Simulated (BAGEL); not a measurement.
**[C2H4N3]+ (SMILES c1n[nH]c[nH+]1) at HF/6-31G(d) (density fitting with qzvpp-jkfit, spherical functions)**

Aim: the vertical ionisation energy of [C2H4N3]+ at HF/6-31G* (density fitting with qzvpp-jkfit, spherical functions), from 2 runs. 

The calculation is run with BAGEL 1.2.2.

**1. The system as given**

The species is [C2H4N3]+ (9 atoms), meant as a singlet with charge +1. As SMILES, `c1n[nH]c[nH+]1`. Geometry: relaxed at GFN2-xTB.

Bond lengths: C1–N2 1.294 Å, N2–N3 1.327 Å, N3–C4 1.323 Å, C1–N5 1.365 Å, C4–N5 1.334 Å, C1–H6 1.073 Å, N3–H7 1.016 Å, C4–H8 1.075 Å, N5–H9 1.014 Å. Some angles: C1–N2–N3 106.1°, N2–C1–N5 109.9°, N2–N3–C4 111.1°, N3–C4–N5 106.4°, C1–N5–C4 106.4°, N2–C1–H6 124.6°, N5–C1–H6 125.5°, N2–N3–H7 119.9°, C4–N3–H7 129.0°, N3–C4–H8 126.9°.

**2. The energy at HF/6-31G(d) (density fitting with qzvpp-jkfit, spherical functions)**

The input, job.json:

```json
{ "bagel" : [

{
  "title" : "molecule",
  "basis" : "6-31gs.json",
  "df_basis" : "qzvpp-jkfit",
  "angstrom" : true,
  "geometry" : [
    { "atom" : "C", "xyz" : [      -0.139140,       1.115880,      -0.445260 ] },
    { "atom" : "N", "xyz" : [       0.935270,       0.527560,      -0.861940 ] },
    { "atom" : "N", "xyz" : [       0.943800,      -0.670420,      -0.291730 ] },
    { "atom" : "C", "xyz" : [      -0.118210,      -0.837920,       0.479500 ] },
    { "atom" : "N", "xyz" : [      -0.825550,       0.289800,       0.397650 ] },
    { "atom" : "H", "xyz" : [      -0.438690,       2.106710,      -0.726030 ] },
    { "atom" : "H", "xyz" : [       1.706380,      -1.315750,      -0.479090 ] },
    { "atom" : "H", "xyz" : [      -0.364160,      -1.709530,       1.058030 ] },
    { "atom" : "H", "xyz" : [      -1.699700,       0.493690,       0.868860 ] }
  ]
},

{
  "title" : "hf",
  "charge" : 1
},

{
  "title" : "print",
  "file" : "orbitals.molden",
  "orbitals" : true
}

]}
```

The basis set 6-31G* is read from a file made from the Basis Set Exchange's data (not shown).

Run with:

```
$ BAGEL_NUM_THREADS=1 BAGEL job.json > job.out
```

Standard output:

```text
* using 1 threads per process

  ===============================================================
  ===============================================================

  *** Geometry ***

  { "atom" : "C", "xyz" : [     -0.262936,      2.108708,     -0.841419 ] },
  { "atom" : "N", "xyz" : [      1.767404,      0.996944,     -1.628831 ] },
  { "atom" : "N", "xyz" : [      1.783524,     -1.266910,     -0.551290 ] },
  { "atom" : "C", "xyz" : [     -0.223385,     -1.583439,      0.906124 ] },
  { "atom" : "N", "xyz" : [     -1.560063,      0.547643,      0.751450 ] },
  { "atom" : "H", "xyz" : [     -0.829004,      3.981105,     -1.371998 ] },
  { "atom" : "H", "xyz" : [      3.224591,     -2.486407,     -0.905349 ] },
  { "atom" : "H", "xyz" : [     -0.688163,     -3.230544,      1.999387 ] },
  { "atom" : "H", "xyz" : [     -3.211967,      0.932939,      1.641907 ] },

  Number of auxiliary basis functions:      453

  Since a DF basis is specified, we compute 2- and 3-index integrals:
    o Being stored without compression. Storage requirement is 0.022 GB

  Number of basis functions:       78
  Number of electrons      :       37

    * METHOD: MOLECULE                             0.21

  *** RHF ***

  === Nuclear Repulsion ===
   176.4991413242

      * DIIS with orbital gradients will be used.

  === RHF iteration (6-31gs.json) ===
      0       -241.00145794          0.01793698           0.06
      1       -241.11739242          0.01039958           0.05
      2       -241.15503003          0.00245562           0.05
      3       -241.15788303          0.00081315           0.05
      4       -241.15815089          0.00016307           0.05
      5       -241.15818172          0.00007781           0.05
      6       -241.15818826          0.00003728           0.05
      7       -241.15818995          0.00001250           0.05
      8       -241.15819016          0.00000406           0.05
      9       -241.15819017          0.00000179           0.05
     10       -241.15819018          0.00000075           0.05
     11       -241.15819018          0.00000031           0.05
     12       -241.15819018          0.00000011           0.05
     13       -241.15819018          0.00000003           0.05
     14       -241.15819018          0.00000001           0.05
     15       -241.15819018          0.00000000           0.05
    * SCF iteration converged.

    * Permanent dipole moment:
           (    0.944881,     0.778241,    -0.988316) a.u.

    * METHOD: HF                                   0.98

    * METHOD: PRINT                                0.01

  ===============================================================
```

Wall time 1.4 s (1 thread of Arm Neoverse V2, shared host); peak memory 0.1 GiB.

**3. Doublet [C2H4N3]2+**

The input, calc.json:

```json
{ "bagel": [

{
  "title": "molecule",
  "basis": "6-31gs.json",
  "df_basis": "qzvpp-jkfit",
  "angstrom": "true",
  "geometry": [
    { "atom": "C", "xyz": [   -0.139140,    1.115880,   -0.445260 ] },
    { "atom": "N", "xyz": [    0.935270,    0.527560,   -0.861940 ] },
    { "atom": "N", "xyz": [    0.943800,   -0.670420,   -0.291730 ] },
    { "atom": "C", "xyz": [   -0.118210,   -0.837920,    0.479500 ] },
    { "atom": "N", "xyz": [   -0.825550,    0.289800,    0.397650 ] },
    { "atom": "H", "xyz": [   -0.438690,    2.106710,   -0.726030 ] },
    { "atom": "H", "xyz": [    1.706380,   -1.315750,   -0.479090 ] },
    { "atom": "H", "xyz": [   -0.364160,   -1.709530,    1.058030 ] },
    { "atom": "H", "xyz": [   -1.699700,    0.493690,    0.868860 ] }
  ]
},
{
  "title": "uhf",
  "charge": 2,
  "nopen": 1
},
{
  "title": "print",
  "file": "orbitals.molden",
  "orbitals": "true"
}

]}
```

The basis set 6-31G* is read from a file made from the Basis Set Exchange's data (not shown).

Run with:

```
$ BAGEL_NUM_THREADS=1 BAGEL calc.json > calc.out
```

Standard output:

```text
* using 1 threads per process

  ===============================================================
  ===============================================================

  *** Geometry ***

  { "atom" : "C", "xyz" : [     -0.262936,      2.108708,     -0.841419 ] },
  { "atom" : "N", "xyz" : [      1.767404,      0.996944,     -1.628831 ] },
  { "atom" : "N", "xyz" : [      1.783524,     -1.266910,     -0.551290 ] },
  { "atom" : "C", "xyz" : [     -0.223385,     -1.583439,      0.906124 ] },
  { "atom" : "N", "xyz" : [     -1.560063,      0.547643,      0.751450 ] },
  { "atom" : "H", "xyz" : [     -0.829004,      3.981105,     -1.371998 ] },
  { "atom" : "H", "xyz" : [      3.224591,     -2.486407,     -0.905349 ] },
  { "atom" : "H", "xyz" : [     -0.688163,     -3.230544,      1.999387 ] },
  { "atom" : "H", "xyz" : [     -3.211967,      0.932939,      1.641907 ] },

  Number of auxiliary basis functions:      453

  Since a DF basis is specified, we compute 2- and 3-index integrals:
    o Being stored without compression. Storage requirement is 0.022 GB

  Number of basis functions:       78
  Number of electrons      :       37

    * METHOD: MOLECULE                             0.21

  *** Open-shell HF ***

  === Nuclear Repulsion ===
   176.4991413242

      * DIIS with orbital gradients will be used.

  === UHF iteration (6-31gs.json) ===
      0       -240.43712756          0.03332311           0.11
      1       -240.56620285          0.01468960           0.11
      2       -240.58353582          0.00769110           0.11
      3       -240.59041995          0.00204499           0.11
      4       -240.59215736          0.00111558           0.11
      5       -240.59331219          0.00091421           0.11
      6       -240.59533594          0.00046754           0.11
      7       -240.59589881          0.00027776           0.11
      8       -240.59613019          0.00018384           0.11
      9       -240.59627104          0.00009461           0.11
[... 17 lines of this table left out ...]
     27       -240.59632919          0.00000004           0.11
     28       -240.59632919          0.00000002           0.11
     29       -240.59632919          0.00000001           0.11
     30       -240.59632919          0.00000001           0.11
    * SCF iteration converged.

    * S^2 (UHF) is 0.8042

    * Permanent dipole moment:
           (    0.841444,     0.405580,    -0.742476) a.u.

    * METHOD: UHF                                  3.52

    * METHOD: PRINT                                0.01

  ===============================================================
```

Run time: 3.9 s. Hardware: 1 thread of Arm Neoverse V2, shared host; peak memory 0.1 GiB.

**4. Outcome**

At HF/6-31G* (density fitting with qzvpp-jkfit, spherical functions):

| quantity | value |
| --- | --- |
| singlet [C2H4N3]+: total energy | -241.15819 Eh |
| singlet [C2H4N3]+: HOMO energy | -16.58 eV |
| singlet [C2H4N3]+: LUMO energy | -1.98 eV |
| singlet [C2H4N3]+: HOMO–LUMO gap | 14.60 eV |
| doublet [C2H4N3]2+: total energy | -240.59633 Eh |
| doublet [C2H4N3]2+: ⟨S²⟩ | 0.804 |
| vertical ionisation energy (to the doublet dication) | 15.289 eV |

In words: The vertical ionisation energy comes to 15.29 eV (353 kcal/mol). −ε(HOMO) before ionisation, 16.58 eV, is 1.29 eV above this ionisation energy.
